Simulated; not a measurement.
Input:

Input:
```yaml
crystal:
  periodic: [false, false, false]
  atoms:
    - {symbol: C, position_ang: [0.76790855, 1.82364016, -0.04391624]}
    - {symbol: C, position_ang: [0.62963155, 0.35318691, 0.11098407]}
    - {symbol: C, position_ang: [-0.69356052, -0.31211522, -0.02058613]}
    - {symbol: C, position_ang: [-0.62001186, -1.83764647, -0.04651647]}
    - {symbol: H, position_ang: [1.81220535, 2.13398295, -0.09839861]}
    - {symbol: H, position_ang: [-1.61297326, -2.28227293, -0.13047803]}
    - {symbol: H, position_ang: [0.31242600, 2.36960137, 0.79757930]}
    - {symbol: H, position_ang: [0.25812005, 2.18196566, -0.94536723]}
    - {symbol: H, position_ang: [-0.15856476, -2.22048302, 0.86655326]}
    - {symbol: H, position_ang: [-0.02182378, -2.18418515, -0.89153036]}
    - {symbol: H, position_ang: [1.45672822, -0.21521369, 0.52070677]}
    - {symbol: H, position_ang: [-1.19731332, 0.05244074, -0.92589008]}
    - {symbol: H, position_ang: [-1.35261093, 0.00177164, 0.80703374]}
basis:
  gaussian:
    orbitals: def2-TZVPD
hamiltonian:
  xc: {name: PBE-QIDH}
magnetization: {spin_polarized: true, initial_magnetization: 1}
correlation: {electrons: outside_noble_gas}
```

**Question.** Which total energy does the run end on?

**Answer.** -157.61515 Eh (PBE-QIDH/def2-TZVPD). The basis has 229 functions.

It need not be the lowest isomer of its formula.
